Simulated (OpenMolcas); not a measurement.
# BH2O (SMILES B[O]) at 6 levels

Aim: a comparison of 6 runs (UHF/STO-3G, UMN15-L/ANO-R0, UB3LYP/6-31G*, UPBE0/6-31G*, UPBE/6-31G**, UPBE0/def2-SVP) of BH2O. 

Program for the calculation: OpenMolcas 26.06.

4 further runs of the same task are left out: 4 set aside as unsound or not needed.

## 1. The system as given

The species is BH2O (4 atoms), meant as a doublet with charge 0. SMILES: `B[O]`. Geometry: relaxed at PBE0-D4/def2-TZVP.

Bond lengths: B1–O2 1.281 Å, B1–H3 1.211 Å, B1–H4 1.211 Å. Angles: O2–B1–H3 119.9°, O2–B1–H4 119.9°, H3–B1–H4 120.2°.

## 2. Energy and gradient at UHF/STO-3G (run 1)

File job.inp:

```
>>> EXPORT MOLCAS_PRINT=2
&GATEWAY
BasLib=$CurrDir
Coord
4
bohr
B     -0.00207870    -0.01946418    -0.02853486
O      1.93753620    -0.64401866     1.27915561
H     -1.98912572    -1.11059204     0.28648248
H      0.15854802     1.66012440    -1.57527570
Basis=STO-3G
Group=NoSym
&SEWARD
&SCF
UHF
Spin=2
Thresholds=1e-10 1e-07 1e-07 1e-05
PrOrbitals=1 1
&ALASKA
```

The basis set STO-3G is read from a file made from the Basis Set Exchange's data (not shown).

On the command line:

```sh
$ export MOLCAS_MEM=1860
$ pymolcas job.inp > job.log
```

Standard output:

```text
--- Start Module: gateway ---
[...]
--- Stop Module: gateway /rc=_RC_ALL_IS_WELL_ ---
[...]
      Basis functions           12
[...]
--- Start Module: scf ---
[...]
       Convergence after  16 Iterations
[...]
::    Total SCF energy                                -99.3856366995
[...]
      Total spin, S                                     0.5092353423
[...]
      Total electronic charge=   15.000000
      Total            charge=   -0.000000
[...]
      Dipole Moment (debye):
      Origin of the operator (angstrom)=    0.5311   -0.1816    0.3437
                   X= -1.6743E-01               Y=  5.3788E-02               Z= -1.1276E-01           Total=  2.0890E-01
      Quadrupole Moment (debye*angstrom):
[...]
--- Stop Module: scf /rc=_RC_ALL_IS_WELL_ ---
--- Start Module: alaska ---
[...]
 *              Molecular gradients               *
 **************************************************
  Irreducible representation: a
 ------------------------------------------------------------------------------------------
                              X                       Y                       Z
 ------------------------------------------------------------------------------------------
  B1                7.86077794680429E-02   -2.53718496479178E-02    5.30556129649122E-02
  O2               -5.12534896205752E-02    1.65091317525214E-02   -3.45606101858520E-02
  H3               -2.71110047366836E-02   -1.29156382539526E-02    2.41319086824462E-03
  H4               -2.43285110792732E-04    2.17783561493512E-02   -2.09081936472970E-02
 ------------------------------------------------------------------------------------------
--- Stop Module: alaska /rc=_RC_ALL_IS_WELL_ ---
[...]
```

It took 2 s on 1 thread of Arm Neoverse V1, shared host; peak memory 0.37 GiB.

## 3. Energy and forces at UMN15-L/ANO-R0 (DKH3, RICD fitting, C-PCM chloroform) (run 2)

File geom.xyz:

```xyz
4

B     -0.001100    -0.010300    -0.015100
O      1.025300    -0.340800     0.676900
H     -1.052600    -0.587700     0.151600
H      0.083900     0.878500    -0.833600
```

File mol.input:

```
&GATEWAY
 Coord
 geom.xyz
 Basis
 ANO-R0
 Group
 NoSym
 RICD
 RF-Input
 PCM-Model
 Solvent=chloroform
 Conductor
 End of RF-Input

&SEWARD
 Relativistic
 R03O02
 Expert
 GridInput
 Grid=UltraFine
 End of Grid

&SCF
 UHF
 Spin
 2
 KSDFT
 2
 1.0 MGGA_X_MN15_L
 1.0 MGGA_C_MN15_L
 Iterations
 70
 NoDIIS
 PrOrbitals
 0

&ALASKA
```

On the command line:

```sh
$ export MOLCAS_MEM=300
$ pymolcas mol.input > mol.log
```

Standard output:

```text
--- Start Module: gateway ---
[...]
--- Stop Module: gateway /rc=_RC_ALL_IS_WELL_ ---
[...]
      Basis functions           12
[...]
--- Start Module: scf ---
[...]
       Convergence after  21 Iterations
[...]
::    Total KS-DFT energy                            -100.9692343656
[...]
      Total spin, S                                     0.5081194748
[...]
      Total electronic charge=   15.000000
      Total            charge=   -0.000000
[...]
      Dipole Moment (debye):
      Origin of the operator (angstrom)=    0.5311   -0.1816    0.3437
                   X=  3.3786E-01               Y= -1.2629E-01               Z=  2.4506E-01           Total=  4.3606E-01
      Quadrupole Moment (debye*angstrom):
[...]
--- Stop Module: scf /rc=_RC_ALL_IS_WELL_ ---
[...]
--- Start Module: alaska ---
[...]
 *              Molecular gradients               *
 **************************************************
  Irreducible representation: a
 ------------------------------------------------------------------------------------------
                              X                       Y                       Z
 ------------------------------------------------------------------------------------------
  B1                6.84875875815889E-02   -2.35735014643568E-02    4.90521849203769E-02
  O2               -2.17238347525210E-01    6.99280369544231E-02   -1.46447137296693E-01
  H3                1.50984315223931E-01    7.05326507799194E-02   -1.50836572715337E-02
  H4               -2.23355528030586E-03   -1.16887186269983E-01    1.12478609647850E-01
 ------------------------------------------------------------------------------------------
--- Stop Module: alaska /rc=_RC_ALL_IS_WELL_ ---
[...]
```

Run time: 12 s. Hardware: 1 thread of Arm Neoverse V1, shared host.

Run 3 isn't shown in full; the table further down has it.

## 4. Energy and gradient at UPBE0/6-31G(d) (spherical functions) (run 4)

File job.input:

```
* BH2O Kohn-Sham DFT
>>> EXPORT MOLCAS_PRINT=2

&GATEWAY
  BASLIB
  $CurrDir
  BASISSET
  B.6-31Gs....
  B1 -0.001100 -0.010300 -0.015100 angstrom
  End of Basis
  BASISSET
  O.6-31Gs....
  O2 1.025300 -0.340800 0.676900 angstrom
  End of Basis
  BASISSET
  H.6-31Gs....
  H3 -1.052600 -0.587700 0.151600 angstrom
  H4 0.083900 0.878500 -0.833600 angstrom
  End of Basis

&SEWARD
  GRIDINPUT
  Grid=UltraFine
  End of Grid

&SCF
  UHF
  SPIN
  2
  KSDFT
  PBE0
  THRESHOLDS
  1e-10 1e-07 1e-07 1e-05
  PRORBITALS
  1 2

&ALASKA
```

The basis set 6-31G* is read from a file made from the Basis Set Exchange's data (not shown).

On the command line:

```sh
$ export MOLCAS_MEM=1860
$ pymolcas job.input > job.log
```

Standard output:

```text
--- Start Module: gateway ---
[...]
--- Stop Module: gateway /rc=_RC_ALL_IS_WELL_ ---
[...]
      Basis functions           32
[...]
--- Start Module: scf ---
[...]
       Convergence after  14 Iterations
[...]
::    Total KS-DFT energy                            -101.1186241546
[...]
      Total spin, S                                     0.5042168804
[...]
      Total electronic charge=   15.000000
      Total            charge=   -0.000000
[...]
      Dipole Moment (debye):
      Origin of the operator (angstrom)=    0.5311   -0.1816    0.3437
                   X= -1.0289E+00               Y=  3.3123E-01               Z= -6.9360E-01           Total=  1.2843E+00
      Quadrupole Moment (debye*angstrom):
[...]
--- Stop Module: scf /rc=_RC_ALL_IS_WELL_ ---
[...]
--- Start Module: alaska ---
[...]
 *              Molecular gradients               *
 **************************************************
  Irreducible representation: a
 ------------------------------------------------------------------------------------------
                              X                       Y                       Z
 ------------------------------------------------------------------------------------------
  B1                4.08770427237926E-03   -1.35309587238952E-03    2.79148736065515E-03
  O2               -4.44549611373191E-03    1.43230120413262E-03   -2.99807807129682E-03
  H3                3.92279131108175E-04    2.21117392340209E-04   -6.77564106886519E-05
  H4               -3.44872897479996E-05   -3.00322724088309E-04    2.74347121339558E-04
 ------------------------------------------------------------------------------------------
--- Stop Module: alaska /rc=_RC_ALL_IS_WELL_ ---
[...]
```

It took 9.3 s on 1 thread of Arm Neoverse V1, shared host; peak memory 0.37 GiB.

Run 5 isn't shown in full; the table further down has it.

## 5. Energy and gradient at UPBE0/def2-SVP (run 6)

File calc.inp:

```
>>> EXPORT MOLCAS_PRINT=2

&GATEWAY
 BasLib = $CurrDir
 Coord
 4
 angstrom
 B       -0.001100      -0.010300      -0.015100
 O        1.025300      -0.340800       0.676900
 H       -1.052600      -0.587700       0.151600
 H        0.083900       0.878500      -0.833600
 Basis = def2-SVP
 Group = NoSym

&SEWARD
 GridInput
 Grid=UltraFine
 End of Grid

&SCF
 UHF
 Spin = 2
 KSDFT = PBE0
 Thresholds = 1e-10 1e-07 1e-07 1e-05
 PrOrbitals = 1 1

&ALASKA
```

The basis set def2-SVP is read from a file made from the Basis Set Exchange's data (not shown).

On the command line:

```sh
$ export MOLCAS_MEM=1860
$ pymolcas calc.inp > calc.log
```

Standard output:

```text
--- Start Module: gateway ---
[...]
--- Stop Module: gateway /rc=_RC_ALL_IS_WELL_ ---
[...]
      Basis functions           38
[...]
--- Start Module: scf ---
[...]
       Convergence after  14 Iterations
[...]
::    Total KS-DFT energy                            -101.0445884521
[...]
      Total spin, S                                     0.5043792737
[...]
      Total electronic charge=   15.000000
      Total            charge=   -0.000000
[...]
      Dipole Moment (debye):
      Origin of the operator (angstrom)=    0.5311   -0.1816    0.3437
                   X= -1.0624E+00               Y=  3.4206E-01               Z= -7.1625E-01           Total=  1.3262E+00
      Quadrupole Moment (debye*angstrom):
[...]
--- Stop Module: scf /rc=_RC_ALL_IS_WELL_ ---
[...]
--- Start Module: alaska ---
[...]
 *              Molecular gradients               *
 **************************************************
  Irreducible representation: a
 ------------------------------------------------------------------------------------------
                              X                       Y                       Z
 ------------------------------------------------------------------------------------------
  B1               -5.59893528994060E-03    1.76551522504553E-03   -3.73881864090819E-03
  O2                1.04036012796982E-03   -3.34373094551754E-04    7.00714406297820E-04
  H3                4.85267223578578E-03    2.58892958378221E-03   -6.96996577906811E-04
  H4               -2.94097073802874E-04   -4.02007171428131E-03    3.73510081253414E-03
 ------------------------------------------------------------------------------------------
--- Stop Module: alaska /rc=_RC_ALL_IS_WELL_ ---
[...]
```

Run time: 11 s. Hardware: 1 thread of Arm Neoverse V1, shared host; peak memory 0.37 GiB.

## 6. Overview of the runs

| run | level | integral approximation | nucleus | energy (Eh) | dipole moment (D) | HOMO energy (eV) | LUMO energy (eV) | wall time |
| --- | --- | --- | --- | --- | --- | --- | --- | --- |
| 1 | UHF/STO-3G | none | point | -99.385637 | 0.21 | -11.28 | 6.82 | 2 s |
| 2 | UMN15-L/ANO-R0 (DKH3, RICD fitting, C-PCM chloroform) | RICD | finite | -100.969234 | 0.44 | -7.67 | -4.56 | 12 s |
| 3 | UB3LYP/6-31G* (spherical functions) | none | point | -101.246913 | 1.31 | -8.82 | -4.63 | 11 s |
| 4 | UPBE0/6-31G* (spherical functions) | none | point | -101.118624 | 1.28 | -9.11 | -4.25 | 9.3 s |
| 5 | UPBE/6-31G** (spherical functions) | none | point | -101.116051 | 1.39 | -7.33 | -5.60 | 12 s |
| 6 | UPBE0/def2-SVP | none | point | -101.044588 | 1.33 | -9.21 | -4.38 | 11 s |

## 7. Summary of results

| quantity | value |
| --- | --- |
| run 6: total energy | -101.04459 Eh |
| run 6: dipole moment | 1.33 D |
| run 6: HOMO energy (highest over α and β) | -9.21 eV |
| run 6: LUMO energy (lowest over α and β) | -4.38 eV |
| run 6: ⟨S²⟩ | 0.759 |
| run 6: largest force on an atom | 0.358 eV/Å |

The dipole moment (its size) runs from 0.21 D (UHF/STO-3G) to 1.39 D (UPBE/6-31G**). The two ends differ in method and basis. Totals of different functionals can't be ranked against each other. In runs 1, 2 the basis is minimal, so the values are rough. All runs together took 57 s, the longest 12 s.
